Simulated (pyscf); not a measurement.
# Addition across a multiple bond or ene-type step: O=Cr(=O)=O + methane (CH₄) -> H₃C–O–CrH(=O)=O

Gas phase, singlet surface, charge 0. Bonds broken: C5–H6. Bonds formed: Cr2–H6, O4–C5. Optimised with ωB97X-D3(BJ)/def2-SVP in PySCF.

Transition state (Å):

```xyz
9

O     -1.5377     0.1704     1.8638
Cr    -0.8745    -0.4376     0.6077
O     -0.2695    -1.8432     0.8179
O     -1.6467    -0.1903    -0.7990
C     -0.1274     1.1542    -1.0950
H      0.3836     0.4584     0.4167
H     -0.7149     1.0529    -2.0076
H     -0.3342     2.0709    -0.5364
H      0.9311     0.9294    -1.2562
```

One imaginary mode, 977i cm⁻¹; descent along it reached the two sides named, in the forms told below.

| bond | change | reactant side (Å) | saddle | product side |
|---|---|---|---|---|
| C5–H6 | breaks | 1.109 | 1.741 | 3.7 |
| Cr2–H6 | forms | 2.117 | 1.556 | 1.541 |
| O4–C5 | forms | 3.2 | 2.050 | 1.414 |

Electronic energies relative to the separated reactants (kcal/mol):

| level | barrier | reaction energy | reverse barrier |
|---|---|---|---|
| ωB97X-D3(BJ)/def2-TZVP | 36.4 | -25.6 | 62.0 |
| PBE/def2-TZVP | 34.6 | -18.8 | 53.4 |
| r²SCAN/def2-TZVP | 34.8 | -21.9 | 56.6 |
| B3LYP-D3(BJ)/def2-TZVP | 34.6 | -24.2 | 58.8 |
| PBE0-D3(BJ)/def2-TZVP | 34.7 | -25.4 | 60.1 |
| M06-2X/def2-TZVP | 34.8 | -30.0 | 64.8 |
| ωB97M-D3(BJ)/def2-TZVP | 36.0 | -25.1 | 61.2 |

With ωB97M-D3(BJ)/def2-TZVP energies and thermal terms (ideal gas, 1 atm, RRHO with modes under 100 cm⁻¹ raised to 100, one conformer, R ln 2 for chiral ones without a mode under 150 cm⁻¹), in kcal/mol:

```tsv
T (K)	ΔH‡	ΔG‡	ΔH	ΔG
298	34.9	44.2	-24.4	-15.5
600	35.5	53.5	-23.8	-6.7
900	36.3	62.4	-22.7	+1.6
1200	37.1	71.0	-21.4	+9.4
```

On the reactant side the descent ends in an adduct with a C–Cr contact, 19.4 kcal/mol under the separated species and 55.8 kcal/mol under the saddle at ωB97X-D3(BJ)/def2-TZVP. H₃C–O–CrH(=O)=O lies 18.1 kcal/mol over its isomer H₃C–Cr(=O)(=O)–OH (electronic energy, ωB97M-D3(BJ)/def2-TZVP). This is the saddle that the search found; another between the same sides may lie lower.
